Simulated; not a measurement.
**Nudged elastic band run: BClH4O**

Input:

```yaml
crystal:
  periodic: [false, false, false]
  atoms:
    - { symbol: B, position_ang: [-0.081592, -0.386311, -0.146764] }
    - { symbol: H, position_ang: [0.078209, -0.441374, 1.06483] }
    - { symbol: O, position_ang: [0.955541, -0.56903, -0.999056] }
    - { symbol: H, position_ang: [1.812076, -0.716194, -0.553464] }
    - { symbol: H, position_ang: [-1.170389, -0.198223, -0.64264] }
    - { symbol: Cl, position_ang: [0.26115, 2.759432, 1.340137] }
    - { symbol: H, position_ang: [-0.005292, 1.523101, 1.656759] }
basis:
  gaussian: { orbitals: def2-SVP }
hamiltonian:
  xc: blyp
neb:
  order_check: false
  images: 7
  f_tol: 0.05
  max_iterations: 60
  final_atoms:
    - { symbol: B, position_ang: [0.27458722, 0.26084231, -0.8971797] }
    - { symbol: H, position_ang: [-0.46382106, 0.65310272, 3.73147156] }
    - { symbol: O, position_ang: [1.48403119, -0.25668938, -1.21805997] }
    - { symbol: H, position_ang: [1.41297363, -1.08924388, -1.72357878] }
    - { symbol: H, position_ang: [-0.77522316, -0.25674984, -1.20988018] }
    - { symbol: Cl, position_ang: [0.24415996, 1.78058967, 0.02606522] }
    - { symbol: H, position_ang: [-0.32700478, 0.87954939, 3.01096385] }
  initial_path:
    images:
      - { positions_ang: [[-0.081592, -0.386311, -0.146764], [0.078209, -0.441374, 1.06483], [0.955541, -0.56903, -0.999056], [1.812076, -0.716194, -0.553464], [-1.170389, -0.198223, -0.64264], [0.26115, 2.759432, 1.340137], [-0.005292, 1.523101, 1.656759]] }
      - { positions_ang: [[-0.06126933, -0.28995536, -0.10973578], [0.05683346, -0.32776093, 1.18393992], [1.02264858, -0.43012324, -0.9237958], [1.73897125, -0.77918535, -0.62582831], [-1.13481078, -0.14894709, -0.63156653], [0.22180043, 2.58262238, 1.1711866], [0.00552938, 1.36475059, 1.65560191]] }
      - { positions_ang: [[-0.04094665, -0.19359972, -0.07270756], [0.03545793, -0.21414786, 1.30304983], [1.08975616, -0.29121648, -0.84853561], [1.6658665, -0.84217671, -0.69819262], [-1.09923257, -0.09967118, -0.62049306], [0.18245087, 2.40581276, 1.0022362], [0.01635076, 1.20640018, 1.65444482]] }
      - { positions_ang: [[-0.02062398, -0.09724407, -0.03567934], [0.01408239, -0.10053479, 1.42215975], [1.15686374, -0.15230972, -0.77327541], [1.59276175, -0.90516806, -0.77055693], [-1.06365435, -0.05039526, -0.6094196], [0.1431013, 2.22900315, 0.8332858], [0.02717214, 1.04804977, 1.65328774]] }
      - { positions_ang: [[-0.00030131, -0.00088843, 0.00134888], [-0.00729314, 0.01307827, 1.54126967], [1.22397132, -0.01340296, -0.69801521], [1.519657, -0.96815941, -0.84292124], [-1.02807613, -0.00111935, -0.59834613], [0.10375174, 2.05219353, 0.6643354], [0.03799352, 0.88969936, 1.65213065]] }
      - { positions_ang: [[0.06842083, 0.06454425, -0.22328327], [-0.12142512, 0.17308439, 2.08882014], [1.28898629, -0.07422456, -0.8280264], [1.49298616, -0.99843053, -1.06308563], [-0.96486289, -0.06502697, -0.75122964], [0.13885379, 1.98429256, 0.50476785], [-0.05325605, 0.88716186, 1.99183895]] }
      - { positions_ang: [[0.13714296, 0.12997694, -0.44791541], [-0.2355571, 0.3330905, 2.63637061], [1.35400125, -0.13504617, -0.95803759], [1.46631531, -1.02870164, -1.28325001], [-0.90164965, -0.1289346, -0.90411315], [0.17395585, 1.9163916, 0.34520031], [-0.14450563, 0.88462437, 2.33154725]] }
      - { positions_ang: [[0.20586509, 0.19540963, -0.67254755], [-0.34968908, 0.49309661, 3.18392109], [1.41901622, -0.19586777, -1.08804878], [1.43964447, -1.05897276, -1.5034144], [-0.83843641, -0.19284222, -1.05699667], [0.2090579, 1.84849063, 0.18563276], [-0.2357552, 0.88208688, 2.67125555]] }
      - { positions_ang: [[0.27458722, 0.26084231, -0.8971797], [-0.46382106, 0.65310272, 3.73147156], [1.48403119, -0.25668938, -1.21805997], [1.41297363, -1.08924388, -1.72357878], [-0.77522316, -0.25674984, -1.20988018], [0.24415996, 1.78058967, 0.02606522], [-0.32700478, 0.87954939, 3.01096385]] }
```

Launched with:

```bash
$ dft run input.yaml --threads 1 --pin off --max-ram 2048MiB --backend cpu --events-out ev --progress --plain --runs-dir out
```

Output, in part (warnings, iteration lines, the closing report on the highest movable image, with atoms numbered from 0):

```
NEB end point (image 0): max|allowed force component| = 1.651e-2 eV/Å (the criterion of neb.relax_end_points is 1.000e-2)
NEB end point (image 8): max|allowed force component| = 2.453e-2 eV/Å (the criterion of neb.relax_end_points is 1.000e-2)
NEB iter   1: max|band force component| = 1.115e1 eV/Å  barrier→ = 2.1432 eV  barrier← = 2.9379 eV  Δτ_max = 0.2000 Å  (228 SCF iters)
NEB iter   2: max|band force component| = 2.913e0 eV/Å  barrier→ = 1.4636 eV  barrier← = 2.2583 eV  Δτ_max = 0.2000 Å  (227 SCF iters)
NEB iter   3: max|band force component| = 2.371e0 eV/Å  barrier→ = 1.1025 eV  barrier← = 1.8972 eV  Δτ_max = 0.2000 Å  (217 SCF iters)
NEB iter   4: max|band force component| = 2.362e0 eV/Å  barrier→ = 1.1334 eV  barrier← = 1.9282 eV  Δτ_max = 0.1001 Å  (218 SCF iters)
NEB iter   5: max|band force component| = 1.404e0 eV/Å  barrier→ = 1.0091 eV  barrier← = 1.8038 eV  Δτ_max = 0.1002 Å  (198 SCF iters)
NEB iter   6: max|band force component| = 8.330e-1 eV/Å  barrier→ = 0.8726 eV  barrier← = 1.6673 eV  Δτ_max = 0.1990 Å  (197 SCF iters)
NEB iter   7: max|band force component| = 1.161e0 eV/Å  barrier→ = 0.7782 eV  barrier← = 1.5729 eV  Δτ_max = 0.0987 Å  (205 SCF iters)
NEB iter   8: max|band force component| = 1.428e0 eV/Å  barrier→ = 0.6506 eV  barrier← = 1.4453 eV  Δτ_max = 0.0493 Å  (190 SCF iters)
NEB iter   9: max|band force component| = 1.125e0 eV/Å  barrier→ = 0.5678 eV  barrier← = 1.3625 eV  Δτ_max = 0.1009 Å  (191 SCF iters)
NEB iter  10: max|band force component| = 8.517e-1 eV/Å  barrier→ = 0.4721 eV  barrier← = 1.2669 eV  Δτ_max = 0.0995 Å  (192 SCF iters)
NEB iter  11: max|band force component| = 6.789e-1 eV/Å  barrier→ = 0.4312 eV  barrier← = 1.2260 eV  Δτ_max = 0.0997 Å  (191 SCF iters)
NEB iter  12: max|band force component| = 5.210e-1 eV/Å  barrier→ = 0.4490 eV  barrier← = 1.2438 eV  Δτ_max = 0.1014 Å  (189 SCF iters)
NEB iter  13: max|band force component| = 8.504e-1 eV/Å  barrier→ = 0.5643 eV  barrier← = 1.3591 eV  CI = image 4  Δτ_max = 0.1016 Å  (186 SCF iters)
NEB iter  14: max|band force component| = 7.010e-1 eV/Å  barrier→ = 0.7465 eV  barrier← = 1.5412 eV  CI = image 4  Δτ_max = 0.1003 Å  (189 SCF iters)
NEB iter  15: max|band force component| = 9.423e-1 eV/Å  barrier→ = 0.8178 eV  barrier← = 1.6125 eV  CI = image 4  Δτ_max = 0.0507 Å  (190 SCF iters)
NEB iter  16: max|band force component| = 2.138e-1 eV/Å  barrier→ = 0.7995 eV  barrier← = 1.5942 eV  CI = image 4  Δτ_max = 0.0902 Å  (182 SCF iters)
NEB iter  17: max|band force component| = 1.310e-1 eV/Å  barrier→ = 0.7957 eV  barrier← = 1.5904 eV  CI = image 4  Δτ_max = 0.0613 Å  (174 SCF iters)
NEB iter  18: max|band force component| = 1.580e-1 eV/Å  barrier→ = 0.7933 eV  barrier← = 1.5880 eV  CI = image 4  Δτ_max = 0.0304 Å  (179 SCF iters)
NEB iter  19: max|band force component| = 3.576e-1 eV/Å  barrier→ = 0.7927 eV  barrier← = 1.5875 eV  CI = image 4  Δτ_max = 0.0153 Å  (176 SCF iters)
NEB iter  20: max|band force component| = 6.214e-2 eV/Å  barrier→ = 0.7925 eV  barrier← = 1.5872 eV  CI = image 4  Δτ_max = 0.0305 Å  (167 SCF iters)
NEB iter  21: max|band force component| = 7.614e-2 eV/Å  barrier→ = 0.7925 eV  barrier← = 1.5872 eV  CI = image 4  Δτ_max = 0.0153 Å  (164 SCF iters)
NEB iter  22: max|band force component| = 4.654e-2 eV/Å  barrier→ = 0.7925 eV  barrier← = 1.5872 eV  CI = image 4  Δτ_max = 0.0000 Å  (340 SCF iters)
Total energy: -15304.06333967 eV, -562.4139542662 hartree
Atom 0 at     0.077992     0.084517     0.150906 Å, force     0.001915     0.004904     0.003182 eV/Å
Atom 1 at    -0.062501    -0.110973     1.483369 Å, force     0.000317    -0.002324    -0.000541 eV/Å
Atom 2 at     1.302682    -0.405045    -0.213999 Å, force    -0.002429     0.000061    -0.004247 eV/Å
Atom 3 at     1.362019    -0.590837    -1.168665 Å, force     0.001744    -0.000832     0.002899 eV/Å
Atom 4 at    -0.986280    -0.129080    -0.374703 Å, force    -0.000909    -0.000221    -0.000213 eV/Å
Atom 5 at     0.105260     2.257406     0.464860 Å, force    -0.000180    -0.003942     0.000229 eV/Å
Atom 6 at     0.050531     0.865414     1.378033 Å, force    -0.000457     0.002355    -0.001310 eV/Å
Dipole moment:    -0.012045    -0.379358    -0.109056 e Å
```

It converged. The profile has 2 maxima (images 1, 4) with wells between them (image 3): this band takes more than one step, which may be the mechanism or a detour left from its start path. A structure lower than the first end lies on the path between it and the top, so the climb from that side starts below the end, which may itself be a saddle point or a shallow side well. A vibrational analysis at the climbing image gives one clearly imaginary mode, 727i cm⁻¹: a first-order saddle point. The orbitals stay closed-shell, which can raise the energy where a bond breaks towards radicals; this wasn't checked here.

Final band (atoms are numbered from 1 in the order of the input):

| image | path coordinate (Å) | energy (kJ/mol) | B1–H2 (Å) | Cl6–H7 (Å) | B1–Cl6 (Å) |
| --- | --- | --- | --- | --- | --- |
| 0 | 0.00 | 0.0 | 1.22 | 1.30 | 3.50 |
| 1 | 1.13 | 2.6 | 1.22 | 1.30 | 3.69 |
| 2 | 2.26 | 2.3 | 1.22 | 1.30 | 3.66 |
| 3 | 3.39 | -0.8 | 1.22 | 1.31 | 3.20 |
| 4 | 4.52 | 76.5 | 1.35 | 1.67 | 2.20 |
| 5 | 5.58 | -37.1 | 2.20 | 2.35 | 1.81 |
| 6 | 6.64 | -73.9 | 3.22 | 3.06 | 1.78 |
| 7 | 7.69 | -76.1 | 4.01 | 3.14 | 1.78 |
| 8 | 8.75 | -76.7 | 4.70 | 3.17 | 1.78 |

Time of the run: 2.8 min on 1 thread of Arm Neoverse V2, on a shared host, peak memory 0.11 GiB.
